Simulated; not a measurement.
Input file for the program: R-CCSD(T)/aug-cc-pVTZ on CH2O (SMILES C=O) with ghost functions, monomers drawn apart or pushed together.

Input:
```yaml
crystal:
  periodic: [false, false, false]
  atoms:
    - {symbol: C, position_ang: [0.00458516, 0.60717001, 2.41879472]}
    - {symbol: O, position_ang: [-0.39931194, -0.51337109, 2.57949786]}
    - {symbol: H, position_ang: [1.08408615, 0.84710345, 2.41999051]}
    - {symbol: H, position_ang: [-0.67750094, 1.46269446, 2.26739492]}
basis:
  gaussian:
    orbitals: aug-cc-pVTZ
    ghost_atoms:
      - {symbol: O, position_ang: [-0.15034444, 0.43763072, -0.11457981]}
      - {symbol: H, position_ang: [0.49207440, 0.16848233, -0.77929745]}
      - {symbol: H, position_ang: [-0.52355021, -0.38205229, 0.22990852]}
magnetization: {spin_polarized: false}
correlation: {method: ccsd_t, electrons: outside_noble_gas}
scf: {lower_state_search: off}
```

The head of its log:

```
WARN dft: RAYON_NUM_THREADS=1 ignored (pool sized by the plan → 1); use --threads N
Functional definition: HF
these checks for a lower state are left out or cut short: stability, starts, cluster_reference, orbital_swaps, neighbouring_geometries, increment
integrals: 1.25 GiB planned
1342 factors; integrals over basis functions are off by at most 9.6e-4 eV
mean field: 0.61 GiB planned
mean field evaluation 1: about -3097.7660 eV, gradient 3.2e1 eV
mean field evaluation 2: about -3097.7662 eV, gradient 3.2e1 eV
mean field evaluation 4: about -3099.7350 eV, gradient 2.3e0 eV
mean field evaluation 8: about -3099.7614 eV, gradient 1.4e-1 eV
mean field -3099.76152858 eV, -113.9141350816 hartree, gradient 2.1e-6 eV, S^2 0.000000; 0 other end points of the search recorded, 0 dependent functions left out
2 core orbitals not correlated
reference -3099.76152858 eV, -113.9141350816 hartree; 6, 6 occupied and 222, 222 virtual orbitals, 1342 factors
```

### Question
Predict the final total energy.

### Answer
-114.3432 hartree (reference determinant -113.9141, T1 diagnostic 0.016).
